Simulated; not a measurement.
System: 1T (CdI2-type) SnS2. Method: r²SCAN+rVV10 (PAW).

Settings: plane-wave cutoff 560 eV, 12×12×6 k mesh (along the axes of the cell as run), Fermi–Dirac smearing 0.01 eV, scalar-relativistic PAW data made under PBE.

Shape and atoms are relaxed at each volume.

Pressure at four volumes; x = ln(V/23.079 Å³). One pressure is withheld.

```tsv
V (Å³/atom)	x	P (GPa)
22.156	-0.0408	?
22.617	-0.0202	0.563
23.079	0.0000	0.001
24.002	0.0392	-0.752
```

Question: Pass a parabola P(x) through the three rows shown, estimate the bulk modulus and its pressure derivative near zero pressure, and predict the withheld pressure.

Answer: Slopes between the rows: (0.001 − (0.563))/(0.0000 − (-0.0202)) = -27.82 and (-0.752 − (0.001))/(0.0392 − (0.0000)) = -19.21 GPa. Their difference over the span 0.0594 is c = 8.61/0.0594 = 144.9 GPa, so P(x) = 0.563 + (-27.82)(x − (-0.0202)) + 144.9 (x − (-0.0202))(x − (0.0000)). At the middle row B = −dP/dx = −[-27.82 + 144.9 × 0.0202] = 24.9 GPa, and B′ = dB/dP = 2c/B = 11.6. At x = -0.0408 the parabola gives 1.258 GPa; the run gives 1.281 GPa. The Birch–Murnaghan fit to the energies at all volumes has B0 = 24.7 GPa and B′ = 12.2.

Note: the bulk modulus comes from volumes at which shape and atoms were relaxed.

Spin–orbit coupling is not included.

The program is a quantum-chemistry and plane-wave code.
